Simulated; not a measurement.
We consider chalcopyrite CdSnP2, described by r²SCAN (plane waves, PAW).

Numerical settings: plane-wave cutoff 560 eV, 8×8×8 k mesh, Fermi–Dirac smearing 0.01 eV, scalar-relativistic PAW data made under PBE.

Shape and atoms are relaxed at each volume.

Pressure at four volumes; x = ln(V/25.519 Å³). One pressure is withheld.

```csv
V (Å³/atom),x,P (GPa)
24.498,-0.0408,?
25.008,-0.0202,1.38
25.519,0.0000,0.00
26.539,0.0392,-2.33
```

**Question.** Pass a parabola P(x) through the three rows shown, estimate the bulk modulus and its pressure derivative near zero pressure, and predict the withheld pressure.

**Answer.** Slopes between the rows: (0.00 − (1.38))/(0.0000 − (-0.0202)) = -68.32 and (-2.33 − (0.00))/(0.0392 − (0.0000)) = -59.44 GPa. Their difference over the span 0.0594 is c = 8.88/0.0594 = 149.5 GPa, so P(x) = 1.38 + (-68.32)(x − (-0.0202)) + 149.5 (x − (-0.0202))(x − (0.0000)). At the middle row B = −dP/dx = −[-68.32 + 149.5 × 0.0202] = 65.3 GPa, and B′ = dB/dP = 2c/B = 4.6. At x = -0.0408 the parabola gives 2.91 GPa; the run gives 2.91 GPa. The Birch–Murnaghan fit to the energies at all volumes has B0 = 64.9 GPa and B′ = 4.6.

Note: the relaxation could not lower the start's symmetry, so the cell can be a saddle point above a distorted one; the bulk modulus comes from volumes at which shape and atoms were relaxed.

Spin–orbit coupling is not included.
